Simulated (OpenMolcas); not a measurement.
# quartet SiH3O, step by step

Wanted: a single-point energy (UHF/STO-3G), then the energy (CASSCF(3,3)/STO-3G), then the energy (CASPT2(3,3)/STO-3G), then the energy (SC-NEVPT2(3,3)/STO-3G), then the energy (MRCI(3,3)/STO-3G) of quartet SiH3O. 

The calculation is run with OpenMolcas 26.06.

## (1) The molecule

The species is SiH3O (5 atoms), meant as a quartet with charge 0. SMILES of the parent species: `[O][SiH3]`. The coordinates come from a GFN2-xTB relaxation. That shape belongs to the parent species and isn't relaxed for this state.

Bond lengths: O1–Si2 1.530 Å, Si2–H3 1.490 Å, Si2–H4 1.494 Å, Si2–H5 1.496 Å. Angles: O1–Si2–H3 115.3°, O1–Si2–H4 114.5°, O1–Si2–H5 114.3°, H3–Si2–H4 104.6°, H3–Si2–H5 104.2°, H4–Si2–H5 102.6°.

## (2) A single-point energy at UHF/STO-3G (run 1)

Contents of geom.xyz:

```xyz
5

O     -1.416610     0.267850     0.690210
Si    -0.065850     0.007840     0.019870
H     -0.120650    -0.242400    -1.447490
H      0.685890    -1.159260     0.572930
H      0.917210     1.125960     0.164480
```

Contents of step1.input:

```
* H3OSi Hartree-Fock
&GATEWAY
BASLIB
$CurrDir
COORD
geom.xyz
BASIS
STO-3G
GROUP
NoSym
&SEWARD
&SCF
UHF
SPIN
4
SCRAMBLE
0.25
PRORBITALS
1 1
```

The basis set STO-3G is read from a file made from the Basis Set Exchange's data (not shown).

Run with:

```
export MOLCAS_MEM=1860
pymolcas step1.input > step1.log
```

Log (excerpt; [...] marks lines left out):

```text
--- Start Module: gateway ---
[...]
--- Stop Module: gateway /rc=_RC_ALL_IS_WELL_ ---
--- Start Module: seward ---
[...]
      Basis functions           17
--- Stop Module: seward /rc=_RC_ALL_IS_WELL_ ---
--- Start Module: scf ---
[...]
       Convergence after  26 Iterations
[...]
::    Total SCF energy                               -360.7480941064
[...]
      Total spin, S                                     1.5032481263
[...]
      Total electronic charge=   25.000000
      Total            charge=   -0.000000
[...]
      Dipole Moment (debye):
      Origin of the operator (angstrom)=   -0.4896    0.0899    0.2315
                   X= -2.1455E+00               Y=  4.5370E-01               Z=  1.1625E+00           Total=  2.4820E+00
      Quadrupole Moment (debye*angstrom):
[...]
--- Stop Module: scf /rc=_RC_ALL_IS_WELL_ ---
[...]
```

Run time: 2 s. Hardware: 1 thread of Arm Neoverse V1, shared host; peak memory 0.37 GiB.

## (3) The energy at CASSCF(3,3)/STO-3G (run 2)

geom.xyz is that of step 2.

Contents of step2.input:

```
* H3OSi CASSCF
>>> EXPORT MOLCAS_PRINT=2
&GATEWAY
BASLIB=$CurrDir
COORD=geom.xyz
BASIS=STO-3G
GROUP=NoSym
&SEWARD
&RASSCF
FILEORB=$CurrDir/step1.UnaOrb
SPIN=4
NACTEL=3 0 0
INACTIVE=11
RAS2=3
ORBLISTING=Nothing
```

The basis set STO-3G is read from a file made from the Basis Set Exchange's data (not shown).

Run with:

```
export MOLCAS_MEM=1860
pymolcas step2.input > step2.log
```

Log (excerpt; [...] marks lines left out):

```text
--- Start Module: gateway ---
[...]
--- Stop Module: gateway /rc=_RC_ALL_IS_WELL_ ---
--- Start Module: seward ---
[...]
      Basis functions           17
--- Stop Module: seward /rc=_RC_ALL_IS_WELL_ ---
--- Start Module: rasscf ---
[...]
      Number of active orbitals                  3
[...]
      Spin quantum number                      1.5
[...]
      Active orbitals                            3
[...]
      Number of CSFs                             1
[...]
      Number of root(s) required                 1
[...]
      Convergence after 14 iterations
[...]
      printout of CI-coefficients larger than  0.05 for root  1
      energy=    -360.745961
      conf/sym  111     Coeff  Weight
             1  uuu   1.00000 1.00000
      Natural orbitals and occupation numbers for root  1
      sym 1:   1.000000   1.000000   1.000000
      ************************************************************************************************************************
      *                                                    Final results                                                     *
[...]
::    RASSCF root number  1 Total energy:   -360.74596127
[...]
      Total electronic charge=   25.000000
      Total            charge=   -0.000000
[...]
      Dipole Moment (debye):
      Origin of the operator (angstrom)=   -0.4896    0.0899    0.2315
                   X= -2.2400E+00               Y=  4.5684E-01               Z=  1.1724E+00           Total=  2.5692E+00
      Quadrupole Moment (debye*angstrom):
[...]
--- Stop Module: rasscf /rc=_RC_ALL_IS_WELL_ ---
[...]
```

It took 1.9 s on 1 thread of Arm Neoverse V1, shared host; peak memory 0.37 GiB.

## (4) A single-point energy at CASPT2(3,3)/STO-3G (run 3)

geom.xyz is that of step 3.

Contents of step3.input:

```
* H3OSi CASPT2

&GATEWAY
  BasLib=$CurrDir
  Coord=geom.xyz
  Basis=STO-3G
  Group=NoSym

&SEWARD

&RASSCF
  FileOrb=$CurrDir/step2.RasOrb
  Spin=4
  Nactel=3 0 0
  Inactive=11
  Ras2=3
  OrbListing=Nothing

&CASPT2
  Imaginary=0.1
  Frozen=6
```

The basis set STO-3G is read from a file made from the Basis Set Exchange's data (not shown).

Run with:

```
export MOLCAS_MEM=1860
pymolcas step3.input > step3.log
```

Log (excerpt; [...] marks lines left out):

```text
--- Start Module: gateway ---
[...]
--- Stop Module: gateway /rc=_RC_ALL_IS_WELL_ ---
[...]
      Basis functions           17
[...]
--- Start Module: rasscf ---
[...]
      Number of active orbitals                  3
[...]
      Spin quantum number                      1.5
[...]
      Active orbitals                            3
[...]
      Number of CSFs                             1
[...]
      Number of root(s) required                 1
[...]
      Convergence after  4 iterations
[...]
      printout of CI-coefficients larger than  0.05 for root  1
      energy=    -360.745961
      conf/sym  111     Coeff  Weight
             1  uuu   1.00000 1.00000
      Natural orbitals and occupation numbers for root  1
      sym 1:   1.000000   1.000000   1.000000
      ************************************************************************************************************************
      *                                                    Final results                                                     *
[...]
::    RASSCF root number  1 Total energy:   -360.74596127
[...]
      Total electronic charge=   25.000000
      Total            charge=   -0.000000
[...]
      Dipole Moment (debye):
      Origin of the operator (angstrom)=   -0.4896    0.0899    0.2315
                   X= -2.2400E+00               Y=  4.5685E-01               Z=  1.1724E+00           Total=  2.5692E+00
      Quadrupole Moment (debye*angstrom):
[...]
--- Stop Module: rasscf /rc=_RC_ALL_IS_WELL_ ---
--- Start Module: caspt2 ---
[...]
 ###    WARNING: User changed nr of frozen orbitals.                         ###
 ###############################################################################
[...]
      E2 (Variational):          -0.0462916459
      Total energy:            -360.7922529156
[...]
      Reference weight:           0.97279
[...]
::    CASPT2 Root  1     Total energy:   -360.79225292
[...]
--- Stop Module: caspt2 /rc=_RC_ALL_IS_WELL_ ---
[...]
```

It took 1.8 s on 1 thread of Arm Neoverse V1, shared host; peak memory 0.37 GiB.

(Part 1 of 2 ends here.)
